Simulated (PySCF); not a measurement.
**UTPSS/def2-TZVPPD run of SiH (SMILES [SiH])**

What is the vertical doublet–quartet gap of SiH at UTPSS/def2-TZVPPD? 

Program for the calculation: PySCF 2.14.0.

2 further runs of the same task are left out: 2 set aside as unsound or not needed.

## 1. The molecule

The species is SiH (2 atoms), meant as a doublet with charge 0. SMILES: `[SiH]`. Geometry: relaxed at PBE0-D4/def2-TZVP.

Bond lengths: Si1–H2 1.532 Å.

## 2. A single-point energy at UTPSS/def2-TZVPPD

run.py

```python
from pyscf import gto, dft

system = gto.M(
    atom='Si 0.000000 0.000000 -0.007580; H -0.000000 -0.000000 1.524140',
    basis='def2-tzvppd',
    verbose=3,
    max_memory=1860,
    spin=1,
)

ks = dft.UKS(system)
ks.xc = 'tpss'
ks.conv_tol = 1e-10
ks.grids.level = 5
ks.kernel()
if not ks.converged:
    ks = ks.newton().run(ks.mo_coeff, ks.mo_occ)

etot = ks.e_tot
print(f'total energy: {etot:.8f} hartree')
```

Run with:

```console
$ OMP_NUM_THREADS=1 python run.py
```

The log of the run:

```text
WARN: HOMO -0.13839952931012 >= LUMO -0.138399529310121

converged SCF energy = -290.011740234608  <S^2> = 0.75802943  2S+1 = 2.0080134
total energy: -290.01174023 hartree
```

Wall time 9.9 s (1 thread of Arm Neoverse V2, shared host); peak memory 0.35 GiB.

## 3. The quartet at the same level

calc.py

```python
from pyscf import gto, dft

mol = gto.Mole()
mol.atom = [
    ('Si', (0.000000, 0.000000, -0.007580)),
    ('H', (-0.000000, -0.000000, 1.524140)),
]
mol.max_memory = 1860
mol.verbose = 3
mol.spin = 3
mol.basis = 'def2-tzvppd'
mol.build()

ks = dft.UKS(mol)
ks.xc = 'tpss'
ks.conv_tol = 1e-10
ks.grids.level = 5
ks.kernel()
if not ks.converged:
    ks = ks.newton().run(ks.mo_coeff, ks.mo_occ)

etot = ks.e_tot
print('Final energy', etot)
```

Run with:

```console
$ OMP_NUM_THREADS=1 python calc.py
```

The log of the run:

```text
WARN: HOMO -0.138399529310115 >= LUMO -0.260201369896732

WARN: HOMO -0.196644572880961 >= LUMO -0.232170975152096

WARN: HOMO -0.182218850935577 >= LUMO -0.21312584893732

WARN: HOMO -0.182124673578672 >= LUMO -0.212246813612465

WARN: HOMO -0.181834120988931 >= LUMO -0.21157218269291

WARN: HOMO -0.181895796400869 >= LUMO -0.211904703096659

WARN: HOMO -0.181956176756828 >= LUMO -0.211981748991475

WARN: HOMO -0.181939232977157 >= LUMO -0.211966083373261

WARN: HOMO -0.18194401894778 >= LUMO -0.211972117966621

WARN: HOMO -0.181943821092127 >= LUMO -0.211972504450749

WARN: HOMO -0.181943874429181 >= LUMO -0.211972545942272

converged SCF energy = -289.954013822577  <S^2> = 3.7520251  2S+1 = 4.0010124
Final energy -289.95401382257654
```

Wall time 9.6 s (1 thread of Arm Neoverse V2, shared host); peak memory 0.35 GiB.

## 4. Results

At UTPSS/def2-TZVPPD:

| quantity | value |
| --- | --- |
| doublet: total energy | -290.01174 Eh |
| doublet: dipole moment | 0.15 D |
| doublet: HOMO energy (highest over α and β) | -4.65 eV |
| doublet: LUMO energy (lowest over α and β) | -4.05 eV |
| doublet: ⟨S²⟩ | 0.758 |
| quartet: total energy | -289.95401 Eh |
| quartet: dipole moment | 0.03 D |
| quartet: HOMO energy (highest over α and β) | -4.95 eV |
| quartet: ⟨S²⟩ | 3.752 |
| vertical energy of the quartet above the doublet | 1.571 eV |

What this shows: At this shape the quartet lies 1.57 eV (152 kJ/mol) above the doublet.
